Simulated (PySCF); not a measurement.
# AlH3O (AlH2(OH)) at CCSDT/STO-3G

Aim: the energy change on altering one bond length of AlH3O (AlH2(OH)) at CCSDT/STO-3G, from 2 runs. 

Program for the calculation: PySCF 2.14.0.

14 further runs of the same task are left out: 2 that didn't finish, 12 set aside as unsound or not needed.

### 1 The system as given

AlH3O: 5 atoms, total charge 0, spin state singlet. SMILES: `[H][Al]([H])[OH]`. The shape comes from GFN2-xTB, which is rough for such elements, and wasn't checked as a minimum.

Bond lengths: Al1–O4 1.636 Å, Al1–H2 1.532 Å, Al1–H3 1.531 Å, O4–H5 0.949 Å. Angles: Al1–O4–H5 179.6°, H2–Al1–O4 120.0°, H3–Al1–O4 120.0°, H2–Al1–H3 120.0°.

### 2 A single-point energy at CCSDT/STO-3G

File job.py:

```python
# AlH2(OH)
from pyscf import gto, cc

molecule = gto.Mole()
molecule.atom = [
    ('Al', (0.271770, 0.451120, -0.109270)),
    ('H', (1.798980, 0.417230, -0.221380)),
    ('H', (-0.481020, 1.769010, -0.311810)),
    ('O', (-0.555450, -0.920030, 0.226660)),
    ('H', (-1.034280, -1.717330, 0.415800)),
]
molecule.charge = 0
molecule.basis = 'sto-3g'
molecule.max_memory = 1860
molecule.spin = 0
molecule.verbose = 4
molecule.build()

hf = molecule.RHF()
hf.conv_tol = 1e-10
hf.kernel()
if not hf.converged:
    hf = hf.newton().run(hf.mo_coeff, hf.mo_occ)

mycc = cc.CCSDT(hf, frozen=6)
mycc.kernel()
e_tot = mycc.e_tot
print('E = %.10f Eh' % e_tot)
```

On the command line:

```bash
$ OMP_NUM_THREADS=1 python job.py
```

The program printed:

```text
PySCF version 2.14.0

[... 55 lines left out ...]
converged SCF energy = -314.583250939829
[... 16 lines left out ...]
WARN: A large `blksize` is being used, which may cause large memory consumption
[... 3 lines left out ...]
WARN: A large `blksize_oovv` is being used, which may cause large memory consumption
[... 3 lines left out ...]
WARN: A large `blksize_oooo` is being used, which may cause large memory consumption
[... 13 lines left out ...]
Init t2, MP2 energy = -314.644192404074  E_corr(MP2) -0.060941464244
[... 14 lines left out ...]
RCCSDT converged
[... 3 lines left out ...]
E = -314.6663963446 Eh
```

Run time: 1 s. Hardware: 1 thread of Arm Neoverse V1, shared host; peak memory 0.12 GiB.

### 3 The distorted shape at the same level

File calc.py:

```python
from pyscf import gto, cc

mol = gto.M(
    atom=[
    ('Al', (1.626773, -1.921049, 0.255297)),
    ('H', (3.153983, -1.954939, 0.143187)),
    ('H', (-0.481020, 1.769010, -0.311810)),
    ('O', (0.799553, -3.292199, 0.591227)),
    ('H', (0.320723, -4.089499, 0.780367)),
],
    verbose=3,
    spin=0,
    basis='sto-3g',
    max_memory=1860,
)

hf = mol.RHF()
hf.conv_tol = 1e-10
hf.kernel()
if not hf.converged:
    hf = hf.newton().run(hf.mo_coeff, hf.mo_occ)

mycc = cc.CCSDT(hf, frozen=6)
mycc.kernel()
energy = mycc.e_tot
print('E = %.10f Eh' % energy)
```

On the command line:

```bash
$ OMP_NUM_THREADS=1 python calc.py
```

The program printed:

```text
converged SCF energy = -314.203369732791
_make_eris_incore_RCCSDT

WARN: A large `blksize` is being used, which may cause large memory consumption
      for storing contraction intermediates. If memory is sufficient, consider using
      `pyscf.cc.rccsdt_highm.RCCSDT` instead.

WARN: A large `blksize_oovv` is being used, which may cause large memory consumption
      for storing contraction intermediates. If memory is sufficient, consider using
      `pyscf.cc.rccsdt_highm.RCCSDT` instead.

WARN: A large `blksize_oooo` is being used, which may cause large memory consumption
      for storing contraction intermediates. If memory is sufficient, consider using
      `pyscf.cc.rccsdt_highm.RCCSDT` instead.

RCCSDT converged
E(RCCSDT) = -314.4777744504157   E_corr = -0.2744047176252105
E_corr(same-spin) = -0.0118148812344822
E_corr(oppo-spin) = -0.262589836390728
E = -314.4777744504 Eh
```

Wall time 1.2 s (1 thread of Arm Neoverse V1, shared host); peak memory 0.12 GiB.

### 4 Summary of results

At CCSDT/STO-3G, 6 core orbitals frozen:

| quantity | value |
| --- | --- |
| first shape: total energy | -314.66640 Eh |
| first shape: dipole moment (Hartree–Fock density) | 0.69 D |
| first shape: HOMO energy (Hartree–Fock orbitals) | -7.65 eV |
| first shape: LUMO energy (Hartree–Fock orbitals) | 10.01 eV |
| first shape: HOMO–LUMO gap (Hartree–Fock orbitals) | 17.66 eV |
| first shape: correlation energy (6 core orbitals frozen) | -83.1 mEh |
| first shape: T1 diagnostic | 0.018 |
| distorted shape: total energy | -314.47777 Eh |
| distorted shape: dipole moment (Hartree–Fock density) | 6.02 D |
| distorted shape: HOMO energy (Hartree–Fock orbitals) | -1.09 eV |
| distorted shape: LUMO energy (Hartree–Fock orbitals) | 2.76 eV |
| distorted shape: HOMO–LUMO gap (Hartree–Fock orbitals) | 3.85 eV |
| distorted shape: correlation energy (6 core orbitals frozen) | -274.4 mEh |
| distorted shape: T1 diagnostic | 0.106 |
| energy change with the Al1–H3 bond stretched from 1.531 to 4.287 Å | 5.133 eV |

What this shows: With the Al1–H3 bond stretched from 1.531 to 4.287 Å the energy rises by 5.13 eV (118 kcal/mol). The first shape isn't relaxed at this level, so the change isn't measured from a minimum. The minimal basis adds a large error of its own. Mulliken charges (first shape) of the mean-field density run from -0.63 on O4 to +1.02 on Al1; they depend strongly on the basis. The T1 diagnostic (distorted shape) of 0.106 is above the customary mark for such species, so a single reference may not serve. Mulliken charges (distorted shape) of the mean-field density run from -0.59 on O4 to +0.97 on Al1; they depend strongly on the basis.
